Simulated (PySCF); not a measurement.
# CH8BN: core binding energies at several levels of theory

Aim: compute the core binding energies of CH8BN (`[BH3-][NH2+]C`) at several levels, and see how far they spread and what each costs.

Programs: PySCF 2.14.0, with density-fitted response routines of our own. Each step states its level of theory. These are calculated values for one molecule in the gas phase, unless marked as measured. Atoms are numbered from 0 throughout.

## 1. The molecule as given

11 atoms, charge 0, multiplicity 1; geometry from: GFN2-xTB. The atoms were then displaced at random by about 0.01 Å, so the start is not that level's minimum.

Bonds of the start (Å): B0–N1 1.65, N1–C2 1.47, B0–H3 1.19, B0–H4 1.22, B0–H5 1.20, N1–H6 1.02, N1–H7 1.01, C2–H8 1.08, C2–H9 1.10, C2–H10 1.07.

## 2. Geometry optimisation at PBE0-D3(BJ)/def2-SVP

The job: settings as JSON, then the geometry in Å.

```
{"job": {"xc": "PBE0", "basis": "def2-SVP", "d3": "d3bj", "grid": 1, "shake": 0.01, "kind": "geom"}, "charge": 0, "multiplicity": 1}
B      1.277580     0.453460    -0.162570
N      0.028260    -0.616300    -0.003360
C     -1.305760    -0.017040     0.152970
H      2.275790    -0.180400    -0.290990
H      1.001090     1.107930    -1.152300
H      1.252570     1.134740     0.828330
H      0.282980    -1.183130     0.804520
H      0.080430    -1.189880    -0.836150
H     -2.071950    -0.762880     0.287900
H     -1.276930     0.622120     1.051890
H     -1.505950     0.605540    -0.695890
```

Run with:

```
OMP_NUM_THREADS=1 python probes_run.py task.json out
```

This one command runs all jobs of the session in turn.

Log:

```text
step   0  E = -122.27353551  max force = 0.020820
step   1  E = -122.27602082  max force = 0.006611
step   2  E = -122.27618736  max force = 0.001871
step   3  E = -122.27620131  max force = 0.000558
step   4  E = -122.27620343  max force = 0.000235
optimisation converged
```

Run time: 8.6 s. Hardware: 1 thread of Arm Neoverse V2, shared host; peak memory 0.35 GiB.

The steps of the relaxation:

```csv
step,energy from step 0 (eV),largest force component (eV/Å)
0,0.0000,1.0706
1,-0.0676,0.3400
2,-0.0722,0.0962
3,-0.0725,0.0287
4,-0.0726,0.0121
```

Distances of close pairs at the start and the end, largest changes first:

```csv
bond,before (Å),after (Å),change (Å)
B0–H3,1.189,1.226,+0.036
C2–H10,1.072,1.097,+0.026
B0–N1,1.652,1.628,-0.025
B0–H5,1.203,1.226,+0.024
C2–H8,1.078,1.100,+0.023
N1–H7,1.013,1.021,+0.009
B0–H4,1.218,1.227,+0.008
C2–H9,1.103,1.097,-0.006
```

The next job starts from the end point, and lists it.

```csv
at the end point,value
point group (found at 0.08 Å tolerance),Cs
"rotational constants (GHz, main isotopes)","28.350, 8.351, 7.402"
dipole moment (D),5.60
```

## 3. Core holes by ΔSCF: SCAN, X2C

The job: settings as JSON, then the geometry in Å.

```
{"job": {"kind": "xps"}, "charge": 0, "multiplicity": 1}
B      1.161574     0.506568    -0.192528
N      0.005197    -0.624436    -0.010913
C     -1.350514    -0.093681     0.157021
H      2.210480    -0.114747    -0.317656
H      0.852477     1.135462    -1.199162
H      1.123706     1.185377     0.828176
H      0.258527    -1.203697     0.791006
H      0.043299    -1.241206    -0.823896
H     -2.096128    -0.894416     0.273565
H     -1.361361     0.558560     1.039269
H     -1.594394     0.519640    -0.719369
```

Method: delta-SCF UKS SCAN, pcX-2 on the ionised atom, pcseg-1 elsewhere, spin-free X2C.

Log:

```text
ground state, core basis on atom 0 (B), 113 functions
  cycle   1  E = -122.42724994  |g| = 4.10e-01
  cycle   2  E = -122.42579120  |g| = 4.24e-01
  cycle   3  E = -122.48507240  |g| = 4.91e-02
  cycle   4  E = -122.48546405  |g| = 2.49e-02
  cycle   5  E = -122.48556733  |g| = 9.32e-03
  cycle   6  E = -122.48558190  |g| = 2.40e-03
  cycle   7  E = -122.48558368  |g| = 7.29e-04
  cycle   8  E = -122.48558420  |g| = 8.59e-05
  E(ground) = -122.49224610 Eh
hole in B 1s of atom 0
  cycle   1  E = -114.95583718  |g| = 1.17e+00
  cycle   2  E = -114.54015746  |g| = 1.35e+00
  cycle   3  E = -115.33505533  |g| = 2.47e-01
  cycle   4  E = -115.35796239  |g| = 1.35e-01
  cycle   5  E = -115.36578185  |g| = 2.44e-02
  cycle   6  E = -115.36599988  |g| = 8.18e-03
  cycle   7  E = -115.36603064  |g| = 5.07e-03
  cycle   8  E = -115.36604554  |g| = 1.41e-03
  cycle   9  E = -115.36604830  |g| = 6.24e-04
  cycle  10  E = -115.36604885  |g| = 1.54e-04
  E(ion) = -115.37364608 Eh   <S^2> = 0.7715   hole on atom = 1.000   binding energy = 193.707 eV
ground state, core basis on atom 1 (N), 113 functions
  cycle   1  E = -122.50581073  |g| = 7.25e-02
  cycle   2  E = -122.50581308  |g| = 1.11e-02
  cycle   3  E = -122.50579876  |g| = 1.34e-02
  cycle   4  E = -122.50584328  |g| = 1.57e-03
  cycle   5  E = -122.50584347  |g| = 3.29e-04
  E(ground) = -122.50918039 Eh
hole in N 1s of atom 1
  cycle   1  E = -106.83815323  |g| = 1.86e+00
  cycle   2  E = -106.19272850  |g| = 2.08e+00
  cycle   3  E = -107.47810892  |g| = 3.76e-01
  cycle   4  E = -107.52298763  |g| = 5.83e-02
  cycle   5  E = -107.52424860  |g| = 1.73e-02
  cycle   6  E = -107.52438459  |g| = 6.73e-03
  cycle   7  E = -107.52440993  |g| = 1.90e-03
  cycle   8  E = -107.52441225  |g| = 8.15e-04
  cycle   9  E = -107.52441275  |g| = 2.70e-04
  E(ion) = -107.52737772 Eh   <S^2> = 0.7661   hole on atom = 1.000   binding energy = 407.676 eV
ground state, core basis on atom 2 (C), 113 functions
  cycle   1  E = -122.49364891  |g| = 5.62e-02
  cycle   2  E = -122.49363893  |g| = 1.30e-02
  cycle   3  E = -122.49362162  |g| = 1.54e-02
  cycle   4  E = -122.49367905  |g| = 8.19e-04
  cycle   5  E = -122.49367905  |g| = 2.68e-04
  E(ground) = -122.49866120 Eh
hole in C 1s of atom 2
  cycle   1  E = -111.19289035  |g| = 1.50e+00
  cycle   2  E = -109.28278029  |g| = 2.33e+00
  cycle   3  E = -111.57729455  |g| = 5.60e-01
  cycle   4  E = -111.70296189  |g| = 3.00e-01
  cycle   5  E = -111.73628668  |g| = 1.03e-01
  cycle   6  E = -111.74035425  |g| = 2.41e-02
  cycle   7  E = -111.74070376  |g| = 6.01e-03
  cycle   8  E = -111.74073377  |g| = 2.17e-03
  cycle   9  E = -111.74073964  |g| = 1.10e-03
  cycle  10  E = -111.74074083  |g| = 2.32e-04
  E(ion) = -111.74494620 Eh   <S^2> = 0.7707   hole on atom = 1.000   binding energy = 292.623 eV
```

Wall time 12 s (1 thread of Arm Neoverse V2, shared host); peak memory 0.38 GiB.

Binding energies by hole, beside the orbital energy of the ground state; the difference holds orbital relaxation and, for a density functional, its self-interaction error:

```csv
hole,stands for,environment,ΔSCF (eV),−ε (eV),⟨S²⟩
B1s on B0,B0,"boron bonded to N, 3 H",193.71,177.9,0.772
N1s on N1,N1,donor nitrogen of a Lewis adduct,407.68,388.2,0.766
C1s on C2,C2,methyl carbon bonded to N,292.62,275.2,0.771
```

## 4. X-ray photoelectron lines: B3LYP, X2C

Same as in step 3 but for these lines:

```diff
@@ -1,2 +1,2 @@
-{"job": {"kind": "xps"}, "charge": 0, "multiplicity": 1}
+{"job": {"kind": "xps", "xc": "B3LYP"}, "charge": 0, "multiplicity": 1}
 B      1.161574     0.506568    -0.192528
```

Method: delta-SCF UKS B3LYP, pcX-2 on the ionised atom, pcseg-1 elsewhere, spin-free X2C.

Log:

```text
ground state, core basis on atom 0 (B), 113 functions
  cycle   1  E = -122.52290025  |g| = 3.62e-01
  cycle   2  E = -122.53445126  |g| = 3.24e-01
  cycle   3  E = -122.56917850  |g| = 2.68e-02
  cycle   4  E = -122.56937460  |g| = 8.31e-03
  cycle   5  E = -122.56938782  |g| = 4.63e-03
  cycle   6  E = -122.56939294  |g| = 5.77e-04
  cycle   7  E = -122.56939289  |g| = 2.58e-04
  E(ground) = -122.56929206 Eh
hole in B 1s of atom 0
  cycle   1  E = -115.02185520  |g| = 1.17e+00
  cycle   2  E = -114.76166058  |g| = 1.24e+00
  cycle   3  E = -115.41528440  |g| = 2.21e-01
  cycle   4  E = -115.43437239  |g| = 1.12e-01
  cycle   5  E = -115.43957392  |g| = 1.62e-02
  cycle   6  E = -115.43969837  |g| = 4.20e-03
  cycle   7  E = -115.43970808  |g| = 1.57e-03
  cycle   8  E = -115.43971053  |g| = 5.56e-04
  cycle   9  E = -115.43971113  |g| = 1.62e-04
  E(ion) = -115.43959348 Eh   <S^2> = 0.7595   hole on atom = 1.000   binding energy = 194.009 eV
ground state, core basis on atom 1 (N), 113 functions
  cycle   1  E = -122.58487569  |g| = 5.48e-02
  cycle   2  E = -122.58479235  |g| = 3.00e-02
  cycle   3  E = -122.58488566  |g| = 2.22e-02
  cycle   4  E = -122.58498367  |g| = 1.82e-03
  cycle   5  E = -122.58498502  |g| = 1.18e-04
  E(ground) = -122.58500005 Eh
hole in N 1s of atom 1
  cycle   1  E = -106.92752208  |g| = 1.87e+00
  cycle   2  E = -106.41435764  |g| = 2.02e+00
  cycle   3  E = -107.57575432  |g| = 3.03e-01
  cycle   4  E = -107.60533374  |g| = 4.83e-02
  cycle   5  E = -107.60617794  |g| = 1.21e-02
  cycle   6  E = -107.60625125  |g| = 3.23e-03
  cycle   7  E = -107.60625782  |g| = 9.58e-04
  cycle   8  E = -107.60625843  |g| = 3.76e-04
  E(ion) = -107.60634091 Eh   <S^2> = 0.7591   hole on atom = 1.000   binding energy = 407.590 eV
ground state, core basis on atom 2 (C), 113 functions
  cycle   1  E = -122.57462766  |g| = 4.63e-02
  cycle   2  E = -122.57454219  |g| = 3.10e-02
  cycle   3  E = -122.57468089  |g| = 1.63e-02
  cycle   4  E = -122.57473365  |g| = 1.85e-03
  cycle   5  E = -122.57473447  |g| = 1.64e-04
  E(ground) = -122.57479857 Eh
hole in C 1s of atom 2
  cycle   1  E = -111.27614999  |g| = 1.50e+00
  cycle   2  E = -110.12121538  |g| = 2.07e+00
  cycle   3  E = -111.73553070  |g| = 4.02e-01
  cycle   4  E = -111.79675079  |g| = 2.18e-01
  cycle   5  E = -111.81526410  |g| = 6.20e-02
  cycle   6  E = -111.81678744  |g| = 1.29e-02
  cycle   7  E = -111.81689222  |g| = 2.25e-03
  cycle   8  E = -111.81689679  |g| = 8.02e-04
  cycle   9  E = -111.81689766  |g| = 2.79e-04
  E(ion) = -111.81700384 Eh   <S^2> = 0.7604   hole on atom = 1.000   binding energy = 292.735 eV
```

It took 10 s on 1 thread of Arm Neoverse V2, shared host; peak memory 0.44 GiB.

Binding energies by hole, beside the orbital energy of the ground state; the difference holds orbital relaxation and, for a density functional, its self-interaction error:

```csv
hole,stands for,environment,ΔSCF (eV),−ε (eV),⟨S²⟩
B1s on B0,B0,"boron bonded to N, 3 H",194.01,181.7,0.760
N1s on N1,N1,donor nitrogen of a Lewis adduct,407.59,391.9,0.759
C1s on C2,C2,methyl carbon bonded to N,292.73,278.5,0.760
```

## 5. Core holes by ΔSCF: PBE0, X2C

Same as in step 4 but for these lines:

```diff
@@ -1,2 +1,2 @@
-{"job": {"kind": "xps", "xc": "B3LYP"}, "charge": 0, "multiplicity": 1}
+{"job": {"kind": "xps", "xc": "PBE0"}, "charge": 0, "multiplicity": 1}
 B      1.161574     0.506568    -0.192528
```

With the program's defaults for keys left out, this is: delta-SCF UKS PBE0, pcX-2 on the ionised atom, pcseg-1 elsewhere, spin-free X2C.

Log:

```text
ground state, core basis on atom 0 (B), 113 functions
  cycle   1  E = -122.35573798  |g| = 3.46e-01
  cycle   2  E = -122.37200769  |g| = 2.83e-01
  cycle   3  E = -122.39756965  |g| = 2.67e-02
  cycle   4  E = -122.39771258  |g| = 1.10e-02
  cycle   5  E = -122.39773391  |g| = 3.82e-03
  cycle   6  E = -122.39773684  |g| = 3.16e-04
  E(ground) = -122.39766997 Eh
hole in B 1s of atom 0
  cycle   1  E = -114.87784402  |g| = 1.17e+00
  cycle   2  E = -114.71916398  |g| = 1.13e+00
  cycle   3  E = -115.27270557  |g| = 2.09e-01
  cycle   4  E = -115.29087886  |g| = 9.43e-02
  cycle   5  E = -115.29455683  |g| = 1.43e-02
  cycle   6  E = -115.29465815  |g| = 3.72e-03
  cycle   7  E = -115.29466752  |g| = 1.60e-03
  cycle   8  E = -115.29467093  |g| = 6.35e-04
  cycle   9  E = -115.29467135  |g| = 1.62e-04
  E(ion) = -115.29458776 Eh   <S^2> = 0.7641   hole on atom = 1.000   binding energy = 193.285 eV
ground state, core basis on atom 1 (N), 113 functions
  cycle   1  E = -122.41495752  |g| = 7.32e-02
  cycle   2  E = -122.41491729  |g| = 2.34e-02
  cycle   3  E = -122.41490897  |g| = 2.47e-02
  cycle   4  E = -122.41502863  |g| = 7.35e-04
  cycle   5  E = -122.41502892  |g| = 1.31e-04
  E(ground) = -122.41503550 Eh
hole in N 1s of atom 1
  cycle   1  E = -106.77233563  |g| = 1.87e+00
  cycle   2  E = -106.38847669  |g| = 1.90e+00
  cycle   3  E = -107.42439735  |g| = 2.88e-01
  cycle   4  E = -107.45144275  |g| = 4.33e-02
  cycle   5  E = -107.45214055  |g| = 1.04e-02
  cycle   6  E = -107.45219604  |g| = 3.09e-03
  cycle   7  E = -107.45220312  |g| = 1.05e-03
  cycle   8  E = -107.45220419  |g| = 3.69e-04
  E(ion) = -107.45225659 Eh   <S^2> = 0.7613   hole on atom = 1.000   binding energy = 407.158 eV
ground state, core basis on atom 2 (C), 113 functions
  cycle   1  E = -122.40377260  |g| = 6.18e-02
  cycle   2  E = -122.40369070  |g| = 3.19e-02
  cycle   3  E = -122.40379723  |g| = 2.19e-02
  cycle   4  E = -122.40389449  |g| = 1.32e-03
  cycle   5  E = -122.40389478  |g| = 1.16e-04
  E(ground) = -122.40394617 Eh
hole in C 1s of atom 2
  cycle   1  E = -111.12813571  |g| = 1.51e+00
  cycle   2  E = -110.37199610  |g| = 1.83e+00
  cycle   3  E = -111.61045060  |g| = 3.41e-01
  cycle   4  E = -111.65792450  |g| = 1.48e-01
  cycle   5  E = -111.66677525  |g| = 4.80e-02
  cycle   6  E = -111.66768862  |g| = 9.27e-03
  cycle   7  E = -111.66774333  |g| = 2.20e-03
  cycle   8  E = -111.66774927  |g| = 8.51e-04
  cycle   9  E = -111.66775028  |g| = 2.61e-04
  E(ion) = -111.66783926 Eh   <S^2> = 0.7636   hole on atom = 1.000   binding energy = 292.144 eV
```

Wall time 9.9 s (1 thread of Arm Neoverse V2, shared host); peak memory 0.44 GiB.

Binding energies by hole, beside the orbital energy of the ground state; the difference holds orbital relaxation and, for a density functional, its self-interaction error:

```csv
hole,stands for,environment,ΔSCF (eV),−ε (eV),⟨S²⟩
B1s on B0,B0,"boron bonded to N, 3 H",193.28,182.5,0.764
N1s on N1,N1,donor nitrogen of a Lewis adduct,407.16,393.8,0.761
C1s on C2,C2,methyl carbon bonded to N,292.14,279.9,0.764
```

## 6. X-ray photoelectron lines: PBE, X2C

Same as in step 5 but for these lines:

```diff
@@ -1,2 +1,2 @@
-{"job": {"kind": "xps", "xc": "PBE0"}, "charge": 0, "multiplicity": 1}
+{"job": {"kind": "xps", "xc": "PBE"}, "charge": 0, "multiplicity": 1}
 B      1.161574     0.506568    -0.192528
```

With the program's defaults for keys left out, this is: delta-SCF UKS PBE, pcX-2 on the ionised atom, pcseg-1 elsewhere, spin-free X2C.

Log:

```text
ground state, core basis on atom 0 (B), 113 functions
  cycle   1  E = -122.30292558  |g| = 4.45e-01
  cycle   2  E = -122.27077137  |g| = 5.43e-01
  cycle   3  E = -122.37230637  |g| = 4.97e-02
  cycle   4  E = -122.37283330  |g| = 2.97e-02
  cycle   5  E = -122.37302047  |g| = 6.39e-03
  cycle   6  E = -122.37302837  |g| = 1.42e-03
  cycle   7  E = -122.37302865  |g| = 4.96e-04
  E(ground) = -122.37292942 Eh
hole in B 1s of atom 0
  cycle   1  E = -114.86166015  |g| = 1.18e+00
  cycle   2  E = -114.21803404  |g| = 1.53e+00
  cycle   3  E = -115.24159973  |g| = 2.78e-01
  cycle   4  E = -115.26774855  |g| = 1.79e-01
  cycle   5  E = -115.28104293  |g| = 3.25e-02
  cycle   6  E = -115.28151737  |g| = 8.90e-03
  cycle   7  E = -115.28155168  |g| = 2.49e-03
  cycle   8  E = -115.28155534  |g| = 5.37e-04
  cycle   9  E = -115.28155525  |g| = 1.17e-04
  E(ion) = -115.28143669 Eh   <S^2> = 0.7622   hole on atom = 1.000   binding energy = 192.969 eV
ground state, core basis on atom 1 (N), 113 functions
  cycle   1  E = -122.38916161  |g| = 9.22e-02
  cycle   2  E = -122.38889679  |g| = 4.33e-02
  cycle   3  E = -122.38876799  |g| = 5.10e-02
  cycle   4  E = -122.38929963  |g| = 3.43e-03
  cycle   5  E = -122.38930294  |g| = 2.85e-04
  E(ground) = -122.38932124 Eh
hole in N 1s of atom 1
  cycle   1  E = -106.75913960  |g| = 1.88e+00
  cycle   2  E = -105.74563774  |g| = 2.35e+00
  cycle   3  E = -107.38043365  |g| = 4.06e-01
  cycle   4  E = -107.43545466  |g| = 9.11e-02
  cycle   5  E = -107.43871100  |g| = 1.50e-02
  cycle   6  E = -107.43880706  |g| = 5.65e-03
  cycle   7  E = -107.43882329  |g| = 1.20e-03
  cycle   8  E = -107.43882418  |g| = 3.75e-04
  E(ion) = -107.43891589 Eh   <S^2> = 0.7591   hole on atom = 1.000   binding energy = 406.821 eV
ground state, core basis on atom 2 (C), 113 functions
  cycle   1  E = -122.37863043  |g| = 7.55e-02
  cycle   2  E = -122.37836895  |g| = 4.42e-02
  cycle   3  E = -122.37842902  |g| = 4.05e-02
  cycle   4  E = -122.37876264  |g| = 3.28e-03
  cycle   5  E = -122.37876594  |g| = 3.83e-04
  E(ground) = -122.37884298 Eh
hole in C 1s of atom 2
  cycle   1  E = -111.11637971  |g| = 1.52e+00
  cycle   2  E = -108.31824090  |g| = 2.66e+00
  cycle   3  E = -111.42946013  |g| = 6.59e-01
  cycle   4  E = -111.59194820  |g| = 4.03e-01
  cycle   5  E = -111.64982180  |g| = 1.34e-01
  cycle   6  E = -111.65750041  |g| = 3.38e-02
  cycle   7  E = -111.65821076  |g| = 4.37e-03
  cycle   8  E = -111.65822154  |g| = 9.72e-04
  cycle   9  E = -111.65822227  |g| = 2.74e-04
  E(ion) = -111.65835462 Eh   <S^2> = 0.7613   hole on atom = 1.000   binding energy = 291.719 eV
```

Run time: 6.9 s. Hardware: 1 thread of Arm Neoverse V2, shared host; peak memory 0.44 GiB.

Binding energies by hole, beside the orbital energy of the ground state; the difference holds orbital relaxation and, for a density functional, its self-interaction error:

```csv
hole,stands for,environment,ΔSCF (eV),−ε (eV),⟨S²⟩
B1s on B0,B0,"boron bonded to N, 3 H",192.97,175.0,0.762
N1s on N1,N1,donor nitrogen of a Lewis adduct,406.82,382.9,0.759
C1s on C2,C2,methyl carbon bonded to N,291.72,270.6,0.761
```

## 7. X-ray photoelectron lines: HF, X2C

Same as in step 6 but for these lines:

```diff
@@ -1,2 +1,2 @@
-{"job": {"kind": "xps", "xc": "PBE"}, "charge": 0, "multiplicity": 1}
+{"job": {"kind": "xps", "xc": "HF"}, "charge": 0, "multiplicity": 1}
 B      1.161574     0.506568    -0.192528
```

With the program's defaults for keys left out, this is: delta-SCF UKS HF, pcX-2 on the ionised atom, pcseg-1 elsewhere, spin-free X2C.

Log:

```text
ground state, core basis on atom 0 (B), 113 functions
  cycle   1  E = -121.61969721  |g| = 4.17e-01
  cycle   2  E = -121.67098596  |g| = 1.76e-01
  cycle   3  E = -121.67786579  |g| = 4.67e-02
  cycle   4  E = -121.67853875  |g| = 9.25e-03
  cycle   5  E = -121.67856510  |g| = 2.29e-03
  cycle   6  E = -121.67856738  |g| = 6.04e-04
  cycle   7  E = -121.67856756  |g| = 1.61e-04
  E(ground) = -121.67856756 Eh
hole in B 1s of atom 0
  cycle   1  E = -114.15222466  |g| = 1.16e+00
  cycle   2  E = -114.47735247  |g| = 4.44e-01
  cycle   3  E = -114.55928491  |g| = 7.70e-02
  cycle   4  E = -114.56226299  |g| = 1.93e-02
  cycle   5  E = -114.56265179  |g| = 1.29e-02
  cycle   6  E = -114.56300066  |g| = 7.69e-03
  cycle   7  E = -114.56320421  |g| = 2.00e-03
  cycle   8  E = -114.56321475  |g| = 6.99e-04
  cycle   9  E = -114.56321551  |g| = 3.71e-04
  E(ion) = -114.56321551 Eh   <S^2> = 0.7870   hole on atom = 1.000   binding energy = 193.619 eV
ground state, core basis on atom 1 (N), 113 functions
  cycle   1  E = -121.69782788  |g| = 3.07e-02
  cycle   2  E = -121.69793029  |g| = 5.19e-03
  cycle   3  E = -121.69793643  |g| = 2.54e-03
  cycle   4  E = -121.69793786  |g| = 4.11e-04
  E(ground) = -121.69793786 Eh
hole in N 1s of atom 1
  cycle   1  E = -106.04913726  |g| = 1.84e+00
  cycle   2  E = -106.45862996  |g| = 1.01e+00
  cycle   3  E = -106.72597434  |g| = 1.14e-01
  cycle   4  E = -106.73051703  |g| = 2.23e-02
  cycle   5  E = -106.73107861  |g| = 1.24e-02
  cycle   6  E = -106.73134120  |g| = 5.04e-03
  cycle   7  E = -106.73138724  |g| = 1.44e-03
  cycle   8  E = -106.73139041  |g| = 3.66e-04
  E(ion) = -106.73139041 Eh   <S^2> = 0.7786   hole on atom = 1.000   binding energy = 407.261 eV
ground state, core basis on atom 2 (C), 113 functions
  cycle   1  E = -121.68513523  |g| = 2.82e-02
  cycle   2  E = -121.68521185  |g| = 9.44e-03
  cycle   3  E = -121.68522809  |g| = 2.82e-03
  cycle   4  E = -121.68522982  |g| = 2.39e-04
  E(ground) = -121.68522982 Eh
hole in C 1s of atom 2
  cycle   1  E = -110.39258791  |g| = 1.48e+00
  cycle   2  E = -110.75194605  |g| = 7.36e-01
  cycle   3  E = -110.92600757  |g| = 1.04e-01
  cycle   4  E = -110.93055145  |g| = 2.43e-02
  cycle   5  E = -110.93111178  |g| = 1.59e-02
  cycle   6  E = -110.93155041  |g| = 8.95e-03
  cycle   7  E = -110.93176849  |g| = 2.48e-03
  cycle   8  E = -110.93178291  |g| = 7.27e-04
  cycle   9  E = -110.93178381  |g| = 3.53e-04
  E(ion) = -110.93178381 Eh   <S^2> = 0.7883   hole on atom = 1.000   binding energy = 292.616 eV
```

Run time: 4.1 s. Hardware: 1 thread of Arm Neoverse V2, shared host; peak memory 0.44 GiB.

The holes in one table. −ε is the ground-state orbital energy:

```csv
hole,stands for,environment,ΔSCF (eV),−ε (eV),⟨S²⟩
B1s on B0,B0,"boron bonded to N, 3 H",193.62,204.8,0.787
N1s on N1,N1,donor nitrogen of a Lewis adduct,407.26,425.8,0.779
C1s on C2,C2,methyl carbon bonded to N,292.62,307.3,0.788
```

(Part 1 of 2 ends here.)
